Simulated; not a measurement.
Consider the substitution at a C–F bond: `NCOCF` + NH₃ → `NCOCN` + H–F.

Program: an electronic-structure code. Geometries: PBE0-D4/def2-TZVP. ΔE: electronic, gas phase. CCSD(T)/CBS is the MP2 limit (def2-TZVPP, def2-QZVPP) plus CCSD(T) − MP2 in def2-TZVPP, frozen cores. This one scheme is used for every species. Functionals use def2-TZVPP. One conformer a species, not always the lowest.

```json
{"level": "ωB97X-V", "ΔE (eV)": "0.07"}
{"level": "PBE", "ΔE (eV)": "0.08"}
{"level": "MP2/def2-TZVPP", "ΔE (eV)": "-0.07"}
{"level": "CCSD(T)/def2-TZVPP", "ΔE (eV)": "0.00"}
```

(1) What does CCSD(T)/CBS give? (Best estimate.)

Largest T1 diagnostic among the species: 0.011.

Answers

(1) The calculation gave: -0.03 eV. The listed levels differ from it by 0.10, 0.11, -0.04, 0.03 eV.

From PBE to PBE0 (25 % exact exchange), in def2-TZVPP and without D4, ΔE moves by −0.04 eV. The D4 term adds −0.04 eV with B3LYP and −0.02 eV with PBE0; it sums over pairs of atoms, weighted by their polarisabilities, and B3LYP, whose exchange is more repulsive, gets the larger term. In def2-TZVPP, CCSD(T) changes the Hartree–Fock value by −0.14 eV (the triples alone add −0.01 eV) and MP2 changes it by −0.21 eV.

B3LYP here is the variant with VWN-RPA as its local correlation; programs differ in this.

CCSD(T)/CBS has its own doubt, a few kJ/mol and more with outer-core shells, so smaller differences from it don't rank the levels.

Wall-clock times of runs on species here (2 to 13 atoms): PBE0-D4/def2-TZVPP single point (4 runs), 0.15 to 1.8 s each; CCSD(T)/def2-TZVPP single point (4 runs), 0.25 to 70 s each. They ran on 2 to 4 threads of various AMD EPYC and Intel Xeon processors (where recorded). Some hosts were shared with other jobs. The program was a development build.
